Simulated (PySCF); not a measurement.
Donors bound to In(Cl)3. Isolated molecules, 0 K electronic values unless said otherwise. One relaxed conformer stands for each flexible species; it need not be the lowest. Strings in code marks are SMILES.

The numbers are results of B3LYP-D3(BJ)/def2-TZVP // B3LYP-D3(BJ)/def2-SVP (PySCF), not measurements. All candidates: neutral, multiplicity 1. B3LYP has the VWN-RPA correlation part, as in Gaussian. Delta-SCF ions had no search for a lower state. Excitations are Tamm–Dancoff values on a coarser integration grid. The basis has no diffuse functions, so Rydberg states are missing or too high.

```
Item                                      Result
--------------------------------------  --------
S1 excitation (TDA)                      4.97 eV
vertical ionisation energy (Delta-SCF)  10.51 eV
T1 excitation (TDA)                      4.66 eV
```

Identify which member has these values.
A. `c1ccncc1`
B. [In(Cl)3(O(CH3)2)]
C. `COC`
D. [In(Cl)3(CH3CN)]

B, [In(Cl)3(O(CH3)2)]. The others give [In(Cl)3(CH3CN)]: 5.03 eV, 10.16 eV, 4.72 eV; `c1ccncc1`: 4.81 eV, 9.50 eV, 4.11 eV; `COC`: 7.13 eV, 9.95 eV, 6.88 eV
